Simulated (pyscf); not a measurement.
`[SiH4]` + `[SiH3+]` -> `[SiH2+][SiH3]` + `[H][H]` (H2 leaves the silicon of SiH4 as SiH3+ binds to it; singlet surface; two H–Si bonds of SiH4 broken, Si–Si, H–H formed). Optimised with ωB97X-D3(BJ)/def2-SVP in PySCF. Energies in kcal/mol from the separated reactants.

```json
[
 {"level": "PBE/def2-TZVP", "barrier": "-13.6", "reaction energy": "-12.7"},
 {"level": "B3LYP-D3(BJ)/def2-TZVP", "barrier": "[?]", "reaction energy": "-10.0"},
 {"level": "PBE0-D3(BJ)/def2-TZVP", "barrier": "[?]", "reaction energy": "[?]"},
 {"level": "M06-2X/def2-TZVP", "barrier": "-1.3", "reaction energy": "-9.4"},
 {"level": "ωB97M-D3(BJ)/def2-TZVP", "barrier": "-1.6", "reaction energy": "-7.7"},
 {"level": "HF/def2-TZVP", "barrier": "21.8", "reaction energy": "-1.2"}
]
```

Task: Fill in the missing entries.

Result: 
- B3LYP-D3(BJ)/def2-TZVP, barrier: -3.8
- PBE0-D3(BJ)/def2-TZVP, barrier: -10.8
- PBE0-D3(BJ)/def2-TZVP, reaction energy: -11.4

On the reactant side the descent ends in an adduct with a H–Si contact, 40.7 kcal/mol under the separated species and 35.3 kcal/mol under the saddle at ωB97X-D3(BJ)/def2-TZVP. On the product side the descent ends in a bound adduct, 14.1 kcal/mol under the separated species and 21.0 kcal/mol under the saddle at ωB97X-D3(BJ)/def2-TZVP. At PBE, B3LYP-D3(BJ), PBE0-D3(BJ), M06-2X, ωB97M-D3(BJ) the saddle lies under the separated reactants, which points to a path from their complex (located at ωB97X-D3(BJ) alone). At PBE the saddle lies under the separated products, which points to a path from their complex (located at ωB97X-D3(BJ) alone). At ωB97X-D3(BJ)/def2-TZVP the barrier from the zero used here is -5.4 kcal/mol. One saddle was located; it need not be the lowest between these sides.
